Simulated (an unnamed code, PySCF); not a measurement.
Pair of molecules: C2H4 (SMILES C=C) (first 6 atoms) with C2H2 (SMILES C#C); geometry from B3LYP-D3(BJ)/def2-TZVP, rigid monomers moved along the line of their centres of mass till C2···H9 is 3.19 Å.
(charge 0, multiplicity 1):
```csv
atom,x (Å),y (Å),z (Å)
C,-0.7172,-0.1881,-0.1177
C,0.6038,-0.0871,-0.1616
H,-1.3570,0.6850,-0.1639
H,-1.2126,-1.1480,-0.0357
H,1.2435,-0.9603,-0.1174
H,1.0992,0.8726,-0.2454
C,0.0778,0.1894,4.0313
C,0.1203,0.2882,5.2240
H,0.0402,0.1020,2.9702
H,0.1582,0.3756,6.2823
```

Monomers are frozen at their geometry in the pair; levels with a basis set take the counterpoise correction.

Cores are frozen in the correlated methods. CBS: X⁻³ extrapolation of the correlation energy, Hartree–Fock from the larger set.

Codes used: unnamed code (Gaussian orbitals); PySCF for the dispersion terms.

PBE/def2-TZVPPD gives -1.02 kcal/mol for the interaction energy.

Where do these levels fall relative to PBE: PBE-D3(BJ)/def2-TZVPPD, r2SCAN/def2-TZVPPD, B3LYP/def2-TZVPPD, wB97M-V/def2-TZVPPD, MP2/CBS(aug-cc-pVDZ, aug-cc-pVTZ), MP2/CBS(aug-cc-pVDZ, aug-cc-pVTZ) + ΔCCSD(T)/aug-cc-pVDZ.

PBE-D3(BJ)/def2-TZVPPD -0.48; r2SCAN/def2-TZVPPD 0.03; B3LYP/def2-TZVPPD 0.36; wB97M-V/def2-TZVPPD -0.21; MP2/CBS(aug-cc-pVDZ, aug-cc-pVTZ) -0.32; MP2/CBS(aug-cc-pVDZ, aug-cc-pVTZ) + ΔCCSD(T)/aug-cc-pVDZ -0.22 kcal/mol. 2 of 6 lie above PBE; the widest gap is to PBE-D3(BJ)/def2-TZVPPD.

The unnamed code is a program for electronic structure.
